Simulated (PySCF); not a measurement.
# P2H4 (diphosphine) at SVWN5/aug-cc-pVDZ

What is the vertical ionisation energy of P2H4 (diphosphine) at SVWN5/aug-cc-pVDZ? Input form: a Python script.

Program for the calculation: PySCF 2.14.0.

2 further runs of the same task are left out: 2 set aside as unsound or not needed. Runs told in other sessions of the task aren't counted.

**1. Starting point**

P2H4 has 6 atoms, charge 0, and is taken as a singlet. As SMILES, `PP`. The coordinates come from a PBE0-D4/def2-TZVP relaxation. This is one conformer, not always the lowest.

Bond lengths: P1–P2 2.227 Å, P1–H3 1.422 Å, P1–H4 1.422 Å, P2–H5 1.422 Å, P2–H6 1.422 Å. Angles: P1–P2–H5 93.6°, P1–P2–H6 93.6°, P2–P1–H3 93.6°, P2–P1–H4 93.6°, H5–P2–H6 92.0°, H3–P1–H4 92.0°.

**2. The energy at SVWN5/aug-cc-pVDZ**

start.xyz reads:

```xyz
6

P      0.365100    -1.048800    -0.082300
P     -0.365200     1.049100     0.078100
H     -0.497000    -1.521600     0.945000
H     -0.572100    -1.392900    -1.094900
H      0.502800     1.524600    -0.942900
H      0.566400     1.389600     1.097000
```

job.py reads:

```python
from pyscf import gto, dft

mol = gto.M(
    atom='start.xyz',
    max_memory=1860,
    verbose=4,
    basis='aug-cc-pvdz',
)

mf = dft.RKS(mol)
mf.xc = 'svwn'
mf.conv_tol = 1e-10
mf.grids.level = 5
mf.kernel()
if not mf.converged:
    mf = mf.newton().run(mf.mo_coeff, mf.mo_occ)

e_tot = mf.e_tot
print('E = %.10f Eh' % e_tot)
```

Run with:

```bash
$ OMP_NUM_THREADS=1 python job.py
```

Log:

```text
PySCF version 2.14.0

[... 74 lines left out ...]
converged SCF energy = -682.537529036185
E = -682.5375290362 Eh
```

It took 8.1 s on 1 thread of Arm Neoverse V1, shared host; peak memory 0.28 GiB.

**3. The doublet cation at the same level**

start.xyz: that of step 2 with these lines changed.

```diff
@@ -1,3 +1,3 @@
 6
-
+H4P2
 P      0.365100    -1.048800    -0.082300
```

calc.py reads:

```python
from pyscf import gto, dft

system = gto.M(
    atom='start.xyz',
    max_memory=1860,
    spin=1,
    charge=1,
    verbose=3,
    basis='aug-cc-pvdz',
)

myscf = dft.UKS(system)
myscf.xc = 'svwn'
myscf.grids.level = 5
myscf.conv_tol = 1e-10
myscf.kernel()
if not myscf.converged:
    myscf = myscf.newton().run(myscf.mo_coeff, myscf.mo_occ)

energy = myscf.e_tot
print('E = %.10f Eh' % energy)
```

Run with:

```bash
$ OMP_NUM_THREADS=1 python calc.py
```

Log:

```text
converged SCF energy = -682.205532809334  <S^2> = 0.75241928  2S+1 = 2.0024178
E = -682.2055328093 Eh
```

Run time: 14 s. Hardware: 1 thread of Arm Neoverse V1, shared host; peak memory 0.29 GiB.

**4. Summary of results**

At SVWN5/aug-cc-pVDZ:

```
                                          quantity          value
                        singlet P2H4: total energy  -682.53753 Eh
                       singlet P2H4: dipole moment         0.00 D
                         singlet P2H4: HOMO energy       -5.90 eV
                         singlet P2H4: LUMO energy       -1.30 eV
                       singlet P2H4: HOMO–LUMO gap        4.60 eV
                      doublet cation: total energy  -682.20553 Eh
doublet cation: HOMO energy (highest over α and β)      -13.07 eV
 doublet cation: LUMO energy (lowest over α and β)      -12.20 eV
                              doublet cation: ⟨S²⟩          0.752
vertical ionisation energy (to the doublet cation)       9.034 eV
```

**Reading.** Removing an electron at fixed nuclei costs 9.03 eV (872 kJ/mol). The negative HOMO energy of the first species, 5.90 eV, lies 3.13 eV below that difference. Mulliken charges (singlet P2H4) run from -0.66 on P1 to +0.33 on H6; in a basis this large or diffuse they mean little.
